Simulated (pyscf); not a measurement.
Single points on ωB97X-D3(BJ)/def2-SVP structures (PySCF, gas phase). MP2 and CC: frozen core, UHF for open shells. ΔMP2 is the change of the MP2 total energy from the triple- to the quadruple-zeta basis.

Task: How much does it cost (ΔH, 298 K, CCSD(T)/def2-TZVPP + ΔMP2(QZVPP)) to split H₃C–CH₂–O–Al=O at its C–O bond into •H₂C–CH₃ + •O–Al=O?

Result: C–O to •H₂C–CH₃ + •O–Al=O: 4.42 eV. The radicals are drawn with the spin at the cut bond; how far it spreads was not checked. The CCSD(T) − MP2 part came from the unnamed code, without density fitting, on the same reference. The linear •O–Al=O radical was computed with two unequal Al–O bonds; the symmetric form with equal bonds was not tried and may lie lower, which would make the split cheaper. Its term symbol was not checked; spin-orbit terms are left out.
